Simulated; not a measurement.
## hcp Hf: surface energy of the (10-11) face by level of theory

No measured value is used here.

```tsv
level (code)	value (J/m²)
PBE	1.77
PBEsol	1.94
r²SCAN	…
```

Problem. Fill in the missing entries.

Solution. 
- r²SCAN, value (J/m²): 1.96

Density-functional levels without +SOC have no spin–orbit coupling. Computed faces are unreconstructed. Each level is taken at its own relaxed cell. The program's density-functional and Hartree–Fock values are scalar-relativistic unless marked +SOC, with PAW data made under PBE.
